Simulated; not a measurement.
Mulliken charges of CH5NOS2, SMILES `NC(O)SS` from ωB97M-V/def2-TZVPP (PBE0-D4/def2-TZVP geometry).

```json
{"atom": "N1", "x (Å)": "-1.115", "y (Å)": "0.119", "z (Å)": "0.708", "charge (e)": "-0.289"}
{"atom": "C2", "x (Å)": "-0.209", "y (Å)": "-0.749", "z (Å)": "0.039", "charge (e)": "0.105"}
{"atom": "O3", "x (Å)": "0.961", "y (Å)": "-0.873", "z (Å)": "0.785", "charge (e)": "-0.301"}
{"atom": "S4", "x (Å)": "0.288", "y (Å)": "-0.270", "z (Å)": "-1.679", "charge (e)": "-0.047"}
{"atom": "S5", "x (Å)": "0.863", "y (Å)": "1.661", "z (Å)": "-1.407", "charge (e)": "-0.156"}
{"atom": "H6", "x (Å)": "-0.777", "y (Å)": "1.077", "z (Å)": "0.651", "charge (e)": "0.132"}
{"atom": "H7", "x (Å)": "-2.039", "y (Å)": "0.077", "z (Å)": "0.297", "charge (e)": "0.120"}
{"atom": "H8", "x (Å)": "-0.697", "y (Å)": "-1.719", "z (Å)": "-0.131", "charge (e)": "0.113"}
{"atom": "H9", "x (Å)": "0.689", "y (Å)": "-0.819", "z (Å)": "1.709", "charge (e)": "0.186"}
{"atom": "H10", "x (Å)": "2.119", "y (Å)": "1.444", "z (Å)": "-0.969", "charge (e)": "0.135"}
```

Problem. By hand: the dipole of these point charges (1 e Å = 4.8032 D).

Solution. Σ q r = (-0.149, -0.097, 0.155) e Å, of length 0.236 e Å = 1.13 D.

Problem. How does the dipole of the full density compare? (An estimate is asked.)

Solution. The program gave: (-0.249, 0.051, 0.272) e Å, 1.79 D; the point charges give 0.63 times that, at 32° from its direction.

Point charges leave out the atoms' own dipoles, such as those of lone pairs, and Mulliken's split depends on the basis, so the two needn't agree.

Wall times of runs on this molecule (10 atoms): PBE0-D4/def2-TZVPP single point, 14 s; B97M-V/def2-TZVPP single point, 23 s; wB97M-V/def2-TZVPP single point, 28 s; PBE0-D4/def2-TZVP relaxation, 2.6 min; PBE0-D4/def2-TZVP vibrational analysis, 6.7 min. They ran on 4 threads (processor not recorded). The program was a development build.
